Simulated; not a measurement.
Here is a job for the program.
Input:
```yaml
crystal:
  periodic: [false, false, false]
  atoms:
    - {symbol: O, position_ang: [1.08426907, -0.21140789, -0.00015868]}
    - {symbol: N, position_ang: [0.00420718, 0.46024537, 0.01152242]}
    - {symbol: O, position_ang: [-1.08795035, -0.19130681, -0.00992344]}
basis:
  gaussian:
    orbitals: STO-3G
hamiltonian:
  xc: hf
total_charge: -2
magnetization: {spin_polarized: false, initial_magnetization: 1}
```

Q: What number of basis functions does the program with HF/STO-3G give?

A: 15

Q: Give the total energy at the level HF/STO-3G.

A: -200.5415 Eh

The NO2 dianion is not bound in the gas phase. Only the small basis holds its extra electron, so the energy depends on the basis.
